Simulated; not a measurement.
C2H4ClNO can be A, `NC(=O)CCl`, or B, `COC(=N)Cl`.

Isolated molecules relaxed with PBE0-D4/def2-TZVP; ΔE leaves out vibrations. CBS: MP2 limit from def2 TZ/QZ plus the TZ coupled-cluster correction, frozen cores. DFT in def2-TZVPP. B3LYP here is the variant with VWN-RPA as its local correlation; programs differ in this. Each species was taken in one conformer, which may not be the lowest.

A:

```xyz
9

N    -1.242    0.427   -0.378
C     0.038    0.130   -0.657
O     0.543    0.224   -1.755
C     0.913   -0.357    0.484
Cl    0.137   -0.493    2.081
H    -1.831    0.750   -1.124
H    -1.607    0.329    0.553
H     1.751    0.331    0.580
H     1.297   -1.340    0.216
```

B:

Z-matrix (Å, degrees):
```
C
O 1 1.418
H 1 1.094 2 111.0
H 1 1.087 2 105.8 3 -118.8
H 1 1.094 2 111.0 3 122.5
C 2 1.337 1 116.1 3 -61.2
Cl 6 1.725 2 108.7 1 180.0
N 6 1.252 2 131.2 1 -0.0
H 8 1.016 6 112.8 2 0.0
```

Which is lower in electronic energy at CCSD(T)/CBS, and by how much? (Best estimate.)

Computed: A, by 28.3 kcal/mol.

Give E(B) − E(A) in kcal/mol with B2PLYP, CCSD(T)/def2-TZVPP, PBE-D4, CCSD(T)/def2-SVP, B3LYP, ωB97M-V, PBE0-D4. (An estimate is asked.)

Computed: B2PLYP 28.5, CCSD(T)/def2-TZVPP 27.2, PBE-D4 28.5, CCSD(T)/def2-SVP 27.5, B3LYP 28.4, ωB97M-V 28.6, PBE0-D4 29.5. None reverses the order clearly.

Does the order hold for the free energy at 298.15 K (harmonic terms from PBE0-D4)? (Estimate.)

The calculation gave: Yes: G(B) − G(A) = +28.3 kcal/mol, for one conformer each.

Largest T1 diagnostic: 0.014.

From BLYP to BHLYP (50 % exact exchange), in def2-TZVPP and without D4, E(B) − E(A) moves by +1.9 kcal/mol. At CCSD(T), def2-SVP lies −0.9 kcal/mol from the extrapolated value and def2-TZVPP −1.1 kcal/mol.

Wall-clock times of runs on species here (9 atoms): PBE-D4/def2-TZVPP single point (2 runs), 3.8 to 4.8 s each; PBE0-D4/def2-TZVPP single point (2 runs), 4.4 to 6.5 s each; B97M-V/def2-TZVPP single point (2 runs), 15 s each; wB97M-V/def2-TZVPP single point (2 runs), 18 to 21 s each; PBE0-D4/def2-TZVP vibrational analysis (2 runs), 3.1 to 3.4 min each; CCSD(T)/def2-TZVPP single point (2 runs), 3.4 to 3.5 min each. They ran on 2 threads of Arm Neoverse V1. The hosts were shared, and the program was a development build.
